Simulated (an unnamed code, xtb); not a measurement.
# C4H6F2: which of two isomers lies lower

Structure a is `FC1(F)CCC1`, a singlet and structure b is `F[C@@H]1CC[C@@H]1F`, a singlet. Both are isolated molecules in the gas phase, relaxed with B3LYP/def2-SVP.

Task: Which of the two would you expect CCSD(T)/def2-SVP + ΔMP2/def2-TZVPP electronic energies to favour?

Result: Structure a; the calculation gives E(b) − E(a) = +10.4 kcal/mol.

Level by level:

```csv
level,geometry,E(b) − E(a) (kcal/mol),departure from the last row (kcal/mol),"job, with rough time for the two"
GFN2-xTB,GFN2-xTB,+8.8,−1.6,optimisation
HF/STO-3G,GFN2-xTB,+11.3,+0.9,"single point, 1.1 s"
r2SCAN-D4/def2-SVP,GFN2-xTB,+14.6,+4.2,"single point, 7.2 s"
B3LYP/def2-SVP,B3LYP/def2-SVP,+12.5,+2.1,"optimisation, 86 s"
HF/def2-SVP,B3LYP/def2-SVP,+12.1,+1.8,part of the CCSD(T) run
MP2/def2-SVP,B3LYP/def2-SVP,+12.1,+1.7,part of the CCSD(T) run
CCSD(T)/def2-SVP,B3LYP/def2-SVP,+11.7,+1.3,single point
CCSD(T)/def2-SVP + ΔMP2/def2-TZVPP,B3LYP/def2-SVP,+10.4,,"single point, 93 s"
```

As drawn, both hold the same kinds of bond in the same numbers.

The levels shown agree on the order. The largest departure from CCSD(T)/def2-SVP + ΔMP2/def2-TZVPP is that of r2SCAN-D4/def2-SVP, 4.2 kcal/mol. The last row adds to CCSD(T) the change of the MP2 difference between the two basis sets, here −1.3 kcal/mol.

With thermal terms from frequencies at re-optimised GFN2-xTB minima (ideal gas, soft modes damped towards free rotors, one conformer each, 298.15 K, 1 atm): the zero-point term adds +0.1 kcal/mol; ΔH is +10.5 and ΔG +9.9 kcal/mol.

The correlated steps freeze 6 core orbitals. Mirror images aren't counted in ΔG. Codes used: unnamed code, xtb 6.7.1; the last row on 2 threads of Intel(R) Xeon(R) Processor @ 2.50GHz (Skylake/Cascade Lake) on a shared host.
